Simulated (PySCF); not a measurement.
Geometries of 6 isomers of C4H4F2, from PBE0-D3(BJ)/def2-SVP geometry optimisation, gas phase in PySCF 2.14.0. One conformer each, no zero-point energy, no frequencies.

Question: Which isomer lies lowest at this level?
A.
```xyz
10
angstrom
F     -2.137    1.194    0.076
C     -1.486   -0.005    0.020
C     -0.026    0.167    0.000
C      1.091    0.812   -0.012
F      1.718    1.956   -0.005
C      1.286   -0.642   -0.029
H     -1.776   -0.618    0.893
H     -1.808   -0.551   -0.887
H      1.608   -1.176    0.882
H      1.579   -1.157   -0.960
```
B.
```xyz
10
angstrom
F     -1.832   -0.788    0.358
C     -0.743   -0.404   -0.341
F     -1.056   -0.537   -1.647
C      0.564   -1.018    0.086
C      1.069    0.175    0.429
C     -0.163    0.974    0.056
H      0.929   -2.047    0.099
H      2.034    0.484    0.839
H     -0.055    1.675   -0.787
H     -0.697    1.464    0.885
```
C.
```xyz
10
angstrom
C      1.859   -0.313    0.118
C      0.611   -0.248   -0.365
C     -0.527    0.240    0.389
C     -1.768    0.301   -0.098
F     -2.120   -0.072   -1.304
F     -2.807    0.743    0.565
H      2.685   -0.686   -0.491
H      2.094    0.005    1.139
H      0.415   -0.576   -1.391
H     -0.394    0.585    1.416
```
D.
```xyz
10
angstrom
C      1.907   -0.274    0.885
C      0.826   -0.362    0.158
C     -0.267   -0.435   -0.558
C     -1.413    0.507   -0.377
F     -2.542   -0.185   -0.100
F     -1.640    1.186   -1.525
H      1.997   -0.822    1.829
H      2.753    0.345    0.570
H     -0.388   -1.199   -1.336
H     -1.235    1.234    0.433
```
E.
```xyz
10
angstrom
C      2.223    0.642    0.437
C      1.177    0.103    0.164
C     -0.121   -0.519   -0.147
C     -1.284    0.120    0.571
F     -0.067   -1.839    0.171
F     -0.330   -0.452   -1.488
H      3.159    1.115    0.675
H     -1.360    1.179    0.295
H     -2.202   -0.405    0.275
H     -1.146    0.035    1.657
```
F.
```xyz
10
angstrom
F     -0.381   -1.691    1.163
C     -0.117   -0.935    0.059
C      1.129   -0.093    0.083
C      0.473    1.042   -0.203
C     -0.884    0.407   -0.067
F     -1.740    0.529   -1.123
H     -0.241   -1.560   -0.842
H      2.178   -0.346    0.256
H      0.782    2.063   -0.434
H     -1.424    0.654    0.862
```

Answer: C. That is `C=CC=C(F)F`, 3.3 kcal/mol below the next.

| SMILES | atoms numbered as above | E (Eh) | relative (kcal/mol) | relative (kJ/mol) | dipole (D) |
| --- | --- | --- | --- | --- | --- |
| C=CC=C(F)F | [CH2:1]=[CH:2][CH:3]=[C:4]([F:5])[F:6] | -353.83371 | 0.0 | 0.0 | 0.80 |
| FC1(F)C=CC1 | [F:1][C:2]1([F:3])[CH:4]=[CH:5][CH2:6]1 | -353.82850 | 3.3 | 13.7 | 2.32 |
| F[C@@H]1C=C[C@H]1F | [F:1][C@@H:2]1[CH:3]=[CH:4][C@H:5]1[F:6] | -353.81445 | 12.1 | 50.6 | 1.80 |
| C=C=CC(F)F | [CH2:1]=[C:2]=[CH:3][CH:4]([F:5])[F:6] | -353.81240 | 13.4 | 56.0 | 2.44 |
| C#CC(C)(F)F | [CH:1]#[C:2][C:3]([CH3:4])([F:5])[F:6] | -353.80443 | 18.4 | 76.9 | 2.26 |
| FCC1=C(F)C1 | [F:1][CH2:2][C:3]1=[C:4]([F:5])[CH2:6]1 | -353.76720 | 41.7 | 174.6 | 2.13 |

As drawn, the lowest has two fluorines on one carbon, which the highest lacks; the highest has a three-membered ring, which the lowest lacks.

Timing: 6 timed runs behind this (PBE0-D3(BJ)/def2-SVP geometry optimisation; inputs of 10 atoms) needed 13 to 39 s of wall time each (median 25 s), on one thread of Arm Neoverse N1 or Arm Neoverse V2 (where recorded). Some hosts were shared with other jobs, which can slow a run.
